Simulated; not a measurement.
hcp Tl was calculated with PBE (PAW).

Settings: plane-wave cutoff 500 eV, 10×10×1 k mesh (along the axes of the cell as run), Fermi–Dirac smearing 0.1 eV, scalar-relativistic PAW data made under PBE.

**Question.** Predict the surface energy of the (11-20) face and work function of the (11-20) face.

**Answer.** 
surface energy of the (11-20) face: 0.29 J/m²
work function of the (11-20) face: 3.57 eV

The slab of 16 atoms is relaxed and unreconstructed.

Spin–orbit coupling is not included; it can shift volumes and moduli of such heavy elements.

Computed values are for the static lattice.

Computing time: around 30 core-minutes (rough).

The program is a code for electronic structure.
